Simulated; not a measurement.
Ideal-gas functions of ClH2MgN (`[NH2][Mg][Cl]`) at 400 K and 1 bar, from a frequency run at PBE0-D4/def2-TZVP.

Molar mass 75.78 g/mol, point group C2v (symmetry number 2), electronic degeneracy 1, moments of inertia 1.331, 202.391, 203.722 u Å². Harmonic wavenumbers (cm⁻¹, unscaled): 120, 130, 287, 400, 542, 763, 1558, 3589, 3670.

Use S(trans) = R[1.5 ln M + 2.5 ln T − 1.1517]; rotational temperatures θ = 24.2544 K / I; S(rot) = R[ln(√π/σ · √(T³/θAθBθC)) + 1.5]; for each mode x = 1.438777 ν̃/T, S = R[x/(eˣ − 1) − ln(1 − e⁻ˣ)] and H = RT x/(eˣ − 1); 1 cm⁻¹ = 0.0119627 kJ/mol; R = 8.31446 J/(mol·K).

Task: By hand: the entropy, in J/(mol·K).

Result: Translation 168.9. Rotation: θ = 18.2227, 0.1198, 0.1191 K, giving 91.8. Vibration, mode by mode: 15.36, 14.71, 8.41, 5.97, 3.97, 2.12, 0.20, 0.00, 0.00, in all 50.7. Electronic 0.0. Sum 311.4 J/(mol·K).

Task: By hand: H − E and G − E in kJ/mol, counted from the electronic energy.

Result: Zero-point energy ½ × 11059 × 0.0119627 = 66.1; thermal vibration 10.4; translation, rotation and pV give 4 RT = 13.3. H − E = 89.8 kJ/mol, and G − E = 89.8 − 400 × 311.4/1000 = -34.8 kJ/mol.

Vibration gives 16 % of the entropy, 30.1 J/(mol·K) of it from the modes under 150 cm⁻¹: soft modes count most, and the harmonic formula is weakest for them. The sum counts one conformer and one mirror image; others add a mixing term.

Wall-clock times of runs on this molecule (5 atoms): PBE0-D4/def2-TZVP relaxation, 6 s; PBE0-D4/def2-TZVP vibrational analysis, 25 s. They ran on 2 threads (processor not recorded). The program was a development build.
